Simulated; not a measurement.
One composition, many first guesses: B2H6. Multiplicity 1 throughout.

Calculation: PBE-D3(BJ)/def2-TZVP, restricted.

|  | start | first stationary point | final structure | point group | ΔE (kcal/mol) |
|---|---|---|---|---|---|
| A | two monomers face to face | saddle of order 4 (D3d; mode on H) | three-dimensional, 9 bonds (2 B with 5 neighbours, 2 H with 2 neighbours) | D2h | 0.0 |
| B | direct bond, ends eclipsed | saddle of order 4 (D3h; mode on H) | three-dimensional, 9 bonds (2 B with 5 neighbours, 2 H with 2 neighbours) | D2h | 0.0 |
| C | direct bond, ends staggered | saddle of order 3 (C2h; mode on H) | three-dimensional, 9 bonds (2 B with 5 neighbours, 2 H with 2 neighbours) | D2h | 0.0 |
| D | two intended bridges, planar ring | minimum | network as at the start; three-dimensional, 9 bonds (2 B with 5 neighbours, 2 H with 2 neighbours) | D2h | 0.0 |

A symmetric start tends to keep its symmetry and may stop on a saddle point; such points were followed down their imaginary modes. ΔE is the electronic energy of the final structure above the lowest one found. Bonds are judged by distance (1.2 times the sum of covalent radii, 1.32 for bridging hydrogen, 1.5 where pieces are held stiffly; atoms across a flat four-ring of two O, N, S or halogen bridges, and doubly bridged s-block atoms, are not joined). These are local relaxations, not a global search.
